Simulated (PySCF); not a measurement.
# B2PLYP/def2-TZVPP run of NOF (nitrosyl fluoride)

Aim: the energy change on altering one bond length of NOF (nitrosyl fluoride) at B2PLYP/def2-TZVPP, from 2 runs. Input form: a Python script.

The calculation is run with PySCF 2.14.0.

5 further runs of the same task are left out: 5 set aside as unsound or not needed. Runs told in other sessions of the task aren't counted.

### Step 1. The structure to begin with

The species is NOF (3 atoms), meant as a singlet with charge 0. SMILES: `O=NF`. The shape is that of a GFN2-xTB optimisation.

Bond lengths: O1–N2 1.139 Å, N2–F3 1.492 Å. Angles: O1–N2–F3 111.3°.

### Step 2. The energy at B2PLYP/def2-TZVPP

Contents of input.xyz:

```xyz
3
FNO
O      0.881240     0.243070     0.511850
N      0.147270    -0.481640     0.029090
F     -1.028520     0.238580    -0.540950
```

Contents of input.py:

```python
from pyscf import gto, dft, mp

mol = gto.Mole()
mol.atom = 'input.xyz'
mol.max_memory = 1860
mol.verbose = 3
mol.basis = 'def2-tzvpp'
mol.spin = 0
mol.charge = 0
mol.build()

mf = dft.RKS(mol)
mf.xc = '0.53*HF + 0.47*B88, 0.73*LYP'
mf.grids.level = 5
mf.conv_tol = 1e-10
mf.kernel()
if not mf.converged:
    mf = mf.newton().run(mf.mo_coeff, mf.mo_occ)

pt = mp.MP2(mf, frozen=3).run()
e_tot = mf.e_tot + 0.27 * pt.e_corr
print('PT2 part  %.8f' % (0.27 * pt.e_corr))
print('E(%s) = %.9f' % ('B2PLYP', e_tot))
```

Started as:

```
$ OMP_NUM_THREADS=1 python input.py
```

What it wrote:

```text
converged SCF energy = -229.449253759226
E(RMP2) = -230.309751676775  E_corr = -0.860497917549076
E(SCS-RMP2) = -230.282148805487  E_corr = -0.832895046261387
PT2 part  -0.23233444
E(B2PLYP) = -229.681588197
```

Wall time 8.4 s (1 thread of Arm Neoverse V2, shared host); peak memory 0.44 GiB.

### Step 3. The distorted shape, same level

Contents of calc.py:

```python
from pyscf import gto, dft, mp

mol = gto.M(
    atom='''
O      3.442767    -0.629436     1.828996
N      2.055765    -1.998939     0.916712
F     -1.943621     0.450851    -1.022247
''',
    max_memory=1860,
    basis='def2-tzvpp',
    unit='bohr',
    spin=0,
    verbose=4,
)

mf = dft.RKS(mol)
mf.xc = '0.53*HF + 0.47*B88, 0.73*LYP'
mf.conv_tol = 1e-10
mf.grids.level = 5
mf.kernel()
if not mf.converged:
    mf = mf.newton().run(mf.mo_coeff, mf.mo_occ)

pt = mp.MP2(mf, frozen=3).run()
e_final = mf.e_tot + 0.27 * pt.e_corr
print('PT2 part  %.8f' % (0.27 * pt.e_corr))
print(f'total energy: {e_final:.8f} hartree')
```

Started as:

```
$ OMP_NUM_THREADS=1 python calc.py
```

What it wrote:

```text
PySCF version 2.14.0

[INPUT] num. atoms = 3
[INPUT] num. electrons = 24
[INPUT] charge = 0
[INPUT] spin (= nelec alpha-beta = 2S) = 0
[INPUT] symmetry False subgroup None
[INPUT] Mole.unit = bohr
[INPUT] Symbol           X                Y                Z      unit          X                Y                Z       unit  Magmom
[INPUT]  1 O      1.821833838907  -0.333083186933   0.967863002064 AA    3.442767000000  -0.629436000000   1.828996000000 Bohr   0.0
[INPUT]  2 N      1.087863989007  -1.057792964819   0.485103099377 AA    2.055765000000  -1.998939000000   0.916712000000 Bohr   0.0
[INPUT]  3 F     -1.028519939866   0.238580074720  -0.540949816331 AA   -1.943621000000   0.450851000000  -1.022247000000 Bohr   0.0

nuclear repulsion = 50.0672778330476
number of shells = 33
number of NR pGTOs = 138
number of NR cGTOs = 93
basis = def2-tzvpp
ecp = {}

[... 71 lines left out ...]
converged SCF energy = -229.336804851275
[... 1 line left out ...]
******** <class 'pyscf.mp.mp2.RMP2'> ********
nocc = 9, nmo = 90
frozen orbitals 3
E(RMP2) = -230.314566047964  E_corr = -0.977761196689175
E(SCS-RMP2) = -230.298785862941  E_corr = -0.961981011665749
E_corr(same-spin) = -0.243845105032224
E_corr(oppo-spin) = -0.733916091656951
PT2 part  -0.26399552
total energy: -229.60080037 hartree
```

It took 12 s on 1 thread of Arm Neoverse V2, shared host; peak memory 0.45 GiB.

### Step 4. What came out

At B2PLYP/def2-TZVPP, 3 core orbitals frozen:

| quantity | value |
| --- | --- |
| first shape: total energy | -229.68159 Eh |
| first shape: dipole moment (SCF part) | 1.52 D |
| first shape: HOMO energy (SCF part's orbitals) | -11.43 eV |
| first shape: LUMO energy (SCF part's orbitals) | -1.67 eV |
| first shape: HOMO–LUMO gap (SCF part's orbitals) | 9.76 eV |
| distorted shape: total energy | -229.60080 Eh |
| distorted shape: dipole moment (SCF part) | 7.63 D |
| distorted shape: HOMO energy (SCF part's orbitals) | -8.86 eV |
| distorted shape: LUMO energy (SCF part's orbitals) | -4.67 eV |
| distorted shape: HOMO–LUMO gap (SCF part's orbitals) | 4.20 eV |
| energy change with the N2–F3 bond stretched from 1.492 to 2.686 Å | 2.198 eV |

With the N2–F3 bond stretched from 1.492 to 2.686 Å the energy rises by 2.20 eV (212 kJ/mol). The first shape isn't relaxed at this level, so the change isn't measured from a minimum. A restricted reference can't describe the breaking bond well at this length.
